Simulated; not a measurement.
The input, for the program:

```yaml
crystal:
  periodic: [false, false, false]
  atoms:
    - {symbol: Ge, position_ang: [0.000000, 0.000000, 0.186167]}
    - {symbol: Mg, position_ang: [0.000000, 0.000000, -2.308333]}
    - {symbol: H, position_ang: [0.000000, 0.000000, 2.122167]}
basis:
  gaussian: {orbitals: 6-31G}
magnetization: {spin_polarized: true, initial_magnetization: 3}
hamiltonian: {xc: hf}
accuracy: high
scf: {lower_state_search: off}
output: {forces: true, orbitals: {seedname: orbitals}}
```

```sh
$ dft run in.yaml --threads 1 --pin off --events-out ev --progress --plain --max-ram 2393MiB
```

Question: Roughly how long does this take on 1 thread of Arm Neoverse V1, shared host, and how much host memory?

Answer: 1.5 s wall and 0.1 GiB.

```
these checks for a lower state are left out or cut short: stability, starts, cluster_reference, orbital_swaps, neighbouring_geometries, increment
730 factors; integrals over basis functions are off by at most 4.6e-9 eV
mean field evaluation 1: about -61908.4230 eV, gradient 5.8e0 eV
mean field evaluation 2: about -61908.4629 eV, gradient 5.8e0 eV
mean field evaluation 4: about -61909.3275 eV, gradient 1.6e0 eV
mean field evaluation 8: about -61909.4663 eV, gradient 3.8e-1 eV
mean field evaluation 16: about -61909.5032 eV, gradient 9.6e-9 eV
mean field -61909.50315888 eV, -2275.1322773204 hartree, gradient 4.9e-8 eV, S^2 3.781652; 0 other end points of the search recorded, 0 dependent functions left out
the calculation of the forces begins
reference -61909.50315888 eV, -2275.1322773204 hartree; 24, 21 occupied and 20, 23 virtual orbitals, 730 factors
Total energy: -61909.50315888 eV, -2275.1322773204 hartree
Atom 0 at     0.000000     0.000000     0.186167 Å, force    -0.000000     0.000000     3.461810 eV/Å
Atom 1 at     0.000000     0.000000    -2.308333 Å, force     0.000000    -0.000000    -0.461045 eV/Å
Atom 2 at     0.000000     0.000000     2.122167 Å, force     0.000000    -0.000000    -3.000765 eV/Å
Dipole moment:     0.000000     0.000000    -0.830058 e Å
Checks for a lower state left out: stability, starts, cluster_reference, orbital_swaps, neighbouring_geometries, increment
```

Forces (eV/Å):
```
Ge   0.000  0.000  3.462
Mg   0.000  0.000 -0.461
H    0.000  0.000 -3.001
```
